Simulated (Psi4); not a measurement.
**C3H3F3 (3,3,3-trifluoropropene), step by step**

Aim: a structure relaxation (HF-3c/MINIX), then the harmonic vibrations of C3H3F3 (3,3,3-trifluoropropene). 

Program for the calculation: Psi4 1.11.

### Step 1. The structure to begin with

The species is C3H3F3 (9 atoms), meant as a singlet with charge 0. SMILES: `C=CC(F)(F)F`. Geometry: relaxed at PBE0-D4/def2-TZVP. The run starts from this shape.

Bond lengths: C1–C2 1.320 Å, C2–C3 1.492 Å, C3–F4 1.342 Å, C3–F5 1.342 Å, C3–F6 1.335 Å, C1–H7 1.083 Å, C1–H8 1.083 Å, C2–H9 1.084 Å. Some angles: C1–C2–C3 123.3°, C2–C3–F4 111.0°, C2–C3–F5 111.0°, C2–C3–F6 113.1°, F4–C3–F5 106.7°, F4–C3–F6 107.4°, F5–C3–F6 107.4°, C1–C2–H9 122.6°, C3–C2–H9 114.1°, C2–C1–H7 121.5°.

### Step 2. A structure relaxation at HF-3c/MINIX (density fitting) (run 1)

File c3h3f3.xyz:

```xyz
9
C3H3F3
C      0.185110    -1.279250     0.558490
C     -0.498610    -0.194110     0.244670
C      0.092490     0.961700    -0.490280
F     -0.564360     1.187930    -1.638800
F      0.002970     2.088280     0.233990
F      1.380490     0.784820    -0.795380
H      1.229760    -1.386130     0.292520
H     -0.283400    -2.095970     1.093340
H     -1.544440    -0.067270     0.501440
```

File job.py:

```python
import psi4

psi4.set_memory('1600 MB')
psi4.set_num_threads(1)
psi4.set_output_file('output.dat', False)

with open('c3h3f3.xyz') as f:
    atoms = ''.join(f.readlines()[2:])
geom = psi4.geometry('0 1\n' + atoms + '')

psi4.set_options({
    'geom_maxiter': 60,
})

e_tot = psi4.optimize("hf-3c")
print('E =', round(e_tot, 9))
geom.save_xyz_file('final.xyz', False)
for k, v in sorted(psi4.core.scalar_variables().items()):
    print(f'{k:45s} {v:18.10f}')
```

The run is started by

```console
$ python job.py
```

output.dat:

```text
[...]
  Running in c1 symmetry.
[...]
  Nuclear repulsion =  252.905332097019226
[...]
  Multiplicity = 1
[...]
  Nalpha       = 24
  Nbeta        = 24
[...]
    Number of basis functions: 33
[...]
   @DF-RHF iter   1:  -410.88842835214353   -1.93476e+00   1.48710e-02 ADIIS/DIIS
[...]
   @DF-RHF iter   8:  -411.06091737235198   -3.41061e-13   3.42439e-09 DIIS
[...]
    Orbital Energies [Eh]
    ---------------------
    Doubly Occupied:
       1A    -26.044112     2A    -26.038551     3A    -26.038013
       4A    -11.511815     5A    -11.225069     6A    -11.217691
       7A     -1.704797     8A     -1.600549     9A     -1.595761
      10A     -1.114047    11A     -0.948091    12A     -0.837746
      13A     -0.776479    14A     -0.769204    15A     -0.749783
      16A     -0.670656    17A     -0.648962    18A     -0.632435
      19A     -0.600549    20A     -0.597859    21A     -0.592096
      22A     -0.591600    23A     -0.507954    24A     -0.441921
[...]
  @DF-RHF Final Energy:  -411.06091737235198
   => Energetics <=
    Nuclear Repulsion Energy =            249.5314099299958457
    One-Electron Energy =               -1066.0399195298180075
    Two-Electron Energy =                 405.5642189842426433
    Total Energy =                       -411.0609173723519802
[...]
 Multipole Moments:
 ------------------------------------------------------------------------------------
     Multipole            Electronic (a.u.)      Nuclear  (a.u.)        Total (a.u.)
 ------------------------------------------------------------------------------------
 L = 1.  Multiply by 2.5417464519 to convert [e a0] to [Debye]
 Dipole X            :          1.1222903           -1.3912601           -0.2689699
 Dipole Y            :          6.3076257           -7.2529560           -0.9453303
 Dipole Z            :         -3.3718711            3.9078169            0.5359458
 Magnitude           :                                                    1.1194785
[...]
  -Total Gradient:
     Atom            X                  Y                   Z
    ------   -----------------  -----------------  -----------------
       1        0.000316398657     0.000085002020    -0.000140394063
       2       -0.000279488201    -0.000192196631     0.000176271994
       3        0.000107001273    -0.000208318739     0.000068899318
       4        0.000105179358     0.000141835521     0.000122035616
       5        0.000002299013    -0.000018301459    -0.000214011508
       6       -0.000103738321     0.000149681528    -0.000040438770
       7       -0.000121840651    -0.000060529723     0.000066524114
       8       -0.000039453161     0.000054458632    -0.000012482826
       9        0.000013642033     0.000048368850    -0.000026403874
[...]
    Final optimized geometry and variables:
    Molecular point group: c1
    Full point group: C1
    Geometry (in Angstrom), charge = 0, multiplicity = 1:
    C            0.044567478154    -1.999736223574     0.947467077352
    C           -0.664982989398    -0.934413301877     0.650889387386
    C           -0.036753212244     0.273629797982    -0.120335610956
    F           -0.683598664075     0.505447290881    -1.286044858210
    F           -0.110565835929     1.414133903681     0.604110522779
    F            1.262955055833     0.065348563779    -0.414244679129
    H            1.091921533171    -2.091924645531     0.673880510718
    H           -0.393893769229    -2.836638111217     1.482750185173
    H           -1.710353578471    -0.810785725434     0.908782955234
[...]
```

Standard output:

```text
Optimizer: Optimization complete!
E = -411.060917372
CURRENT ENERGY                                   -411.0609173724
CURRENT REFERENCE ENERGY                         -411.0609173724
DD SOLVATION ENERGY                                 0.0000000000
DISPERSION CORRECTION ENERGY                       -0.0280166807
HF KINETIC ENERGY                                 411.6645247543
HF POTENTIAL ENERGY                              -822.7254421267
HF TOTAL ENERGY                                  -410.9442906156
HF VIRIAL RATIO                                     1.9985337396
HF3C DISPERSION CORRECTION ENERGY                  -0.0280166807
NUCLEAR REPULSION ENERGY                          249.5314099300
ONE-ELECTRON ENERGY                             -1066.0399195298
OPTIMIZATION ITERATIONS                             4.0000000000
PCM POLARIZATION ENERGY                             0.0000000000
PE ENERGY                                           0.0000000000
SCF ITERATION ENERGY                             -411.0609173724
SCF ITERATIONS                                      8.0000000000
SCF TOTAL ENERGY                                 -411.0609173724
TWO-ELECTRON ENERGY                               405.5642189842
```

Run time: 5.4 s. Hardware: 1 thread of Intel Xeon 6975P-C (Granite Rapids), shared host; peak memory 0.23 GiB.

Step by step:

```
step  energy from the first frame kept (eV)  largest force (eV/Å)
   0                                 0.0000                2.8806
   1                                -0.1035                0.2407
   2                                -0.1086                0.0880
   3                                -0.1090                0.0197
```

After the run. Bond lengths: C1–C2 1.314 Å, C2–C3 1.565 Å, C3–F4 1.353 Å, C3–F5 1.353 Å, C3–F6 1.349 Å, C1–H7 1.086 Å, C1–H8 1.086 Å, C2–H9 1.084 Å. Some angles: C1–C2–C3 121.4°, C2–C3–F4 111.4°, C2–C3–F5 111.4°, C2–C3–F6 112.0°, F4–C3–F5 106.9°, F4–C3–F6 107.4°, F5–C3–F6 107.4°, C1–C2–H9 124.0°, C3–C2–H9 114.6°, C2–C1–H7 122.2°.

### Step 3. The harmonic vibrations at HF-3c/MINIX (density fitting) (run 2)

File c3h3f3.in:

```
memory 1.6 GB

molecule {
  0 1
  C      0.32642562    -2.45175713     1.07912054
  C     -1.01442955    -0.43858843     0.51866935
  C      0.17275309     1.84428199    -0.93873468
  F     -1.04960869     2.28235263    -3.14160543
  F      0.03326674     3.99952219     0.43026985
  F      2.62884526     1.45068605    -1.49414220
  H      2.30563973    -2.62596909     0.56211604
  H     -0.50214558    -4.03327270     2.09065881
  H     -2.98989444    -0.20496725     1.00601838
  units bohr
  symmetry c1
}

set reference rks
set t 600.0
set rotational_symmetry_number 1

energy_value, wavefunction = freq('hf-3c', return_wfn=True)
```

The run is started by

```console
$ psi4 -n 1 c3h3f3.in c3h3f3.out
```

c3h3f3.out:

```text
[...]
  Running in c1 symmetry.
[...]
  Nuclear repulsion =  249.531414053126554
[...]
  Multiplicity = 1
[...]
  Nalpha       = 24
  Nbeta        = 24
[...]
    Number of basis functions: 33
[...]
   @DF-RKS iter   1:  -410.88524078577007   -2.09155e+00   1.50656e-02 ADIIS/DIIS
[...]
  -Total Gradient:
     Atom            X                  Y                   Z
    ------   -----------------  -----------------  -----------------
       1        0.000315230381     0.000085219655    -0.000140074945
       2       -0.000278976670    -0.000192229240     0.000176052049
       3        0.000107352512    -0.000208019928     0.000068811957
       4        0.000105101718     0.000141761899     0.000122138158
       5        0.000002181704    -0.000018413488    -0.000214026824
       6       -0.000103841453     0.000149555350    -0.000040389300
       7       -0.000120935149    -0.000060636138     0.000066265685
       8       -0.000039373995     0.000054468565    -0.000012520702
       9        0.000013260953     0.000048293327    -0.000026256078
[...]
   @DF-RKS iter  11:  -411.06091737334435   -1.13687e-13   1.42273e-09 DIIS
[...]
    Orbital Energies [Eh]
    ---------------------
    Doubly Occupied:
       1A    -26.044112     2A    -26.038552     3A    -26.038013
       4A    -11.511815     5A    -11.225068     6A    -11.217691
       7A     -1.704798     8A     -1.600550     9A     -1.595761
      10A     -1.114047    11A     -0.948091    12A     -0.837746
      13A     -0.776479    14A     -0.769204    15A     -0.749783
      16A     -0.670656    17A     -0.648962    18A     -0.632435
      19A     -0.600549    20A     -0.597859    21A     -0.592096
      22A     -0.591600    23A     -0.507954    24A     -0.441921
[...]
  @DF-RKS Final Energy:  -411.06091737334435
   => Energetics <=
    Nuclear Repulsion Energy =            249.5314140531265537
    One-Electron Energy =               -1066.0399275597001179
    Two-Electron Energy =                 405.5642229362703688
    Total Energy =                       -411.0609173733443527
[...]
 Multipole Moments:
 ------------------------------------------------------------------------------------
     Multipole            Electronic (a.u.)      Nuclear  (a.u.)        Total (a.u.)
 ------------------------------------------------------------------------------------
 L = 1.  Multiply by 2.5417464519 to convert [e a0] to [Debye]
 Dipole X            :          1.1222910           -1.3912598           -0.2689687
 Dipole Y            :          6.3076265           -7.2529558           -0.9453292
 Dipole Z            :         -3.3718718            3.9078172            0.5359454
 Magnitude           :                                                    1.1194771
[...]
  ==> Harmonic Vibrational Analysis <==
[...]
  Freq [cm^-1]                 76.5121             267.3575            318.5775
[...]
  IR activ [km/mol]             0.0086              0.2335              0.6948
[...]
  Freq [cm^-1]                 432.5124            514.4552            542.4177
[...]
  IR activ [km/mol]             7.7992              2.9051             15.9943
[...]
  Freq [cm^-1]                1127.5475           1178.4305           1212.0975
[...]
  IR activ [km/mol]            27.3872             47.2995              4.9753
[...]
  Freq [cm^-1]                1347.8785           1392.5693           1421.1646
[...]
  IR activ [km/mol]            169.8092            184.2349            51.5150
[...]
  Freq [cm^-1]                1464.8409           1593.1313           1912.9538
[...]
  IR activ [km/mol]            78.8452             47.7193             12.3242
[...]
  Freq [cm^-1]                3597.7378           3681.4580           3729.2295
[...]
  IR activ [km/mol]            210.2814            75.0749             89.1843
[...]
  Total E_0, Enthalpy at 0 [K]                                                         -410.99691087 [Eh]
[...]
  Total H, Enthalpy at  600.00 [K]                                                     -410.97777803 [Eh]
[...]
  Total G, Gibbs energy at  600.00 [K]                                                 -411.06755259 [Eh]
[...]
```

Standard output:

```text
Warning: used thermodynamics relations inappropriate for low-frequency modes: ['76.5121' '267.3575' '318.5775' '432.5124' '514.4552' '542.4177']
```

Run time: 13 s. Hardware: 1 thread of Intel Xeon 6975P-C (Granite Rapids), shared host; peak memory 0.36 GiB.

### Step 4. Outcome

| quantity | value |
| --- | --- |
| run 1, HF-3c/MINIX: total energy at the end | -411.06092 Eh |
| run 1, HF-3c/MINIX: dipole moment | 2.85 D |
| run 1, HF-3c/MINIX: HOMO energy | -12.03 eV |
| run 1, HF-3c/MINIX: LUMO energy | 4.92 eV |
| run 1, HF-3c/MINIX: HOMO–LUMO gap | 16.94 eV |
| run 2, HF-3c/MINIX: lowest harmonic wavenumber | 77 cm⁻¹ |
| run 2, HF-3c/MINIX: highest harmonic wavenumber | 3729 cm⁻¹ |
| run 2, HF-3c/MINIX: zero-point energy | 168.0 kJ/mol |
| run 2, HF-3c/MINIX: ideal-gas entropy at 600 K (symmetry number 1 as used) | 93.9 cal/(mol K) |

The optimisation (run 1, HF-3c/MINIX) took 4 steps and changed the energy by -0.109 eV. All 21 modes (run 2, HF-3c/MINIX) are real, so the shape is a minimum at this level.
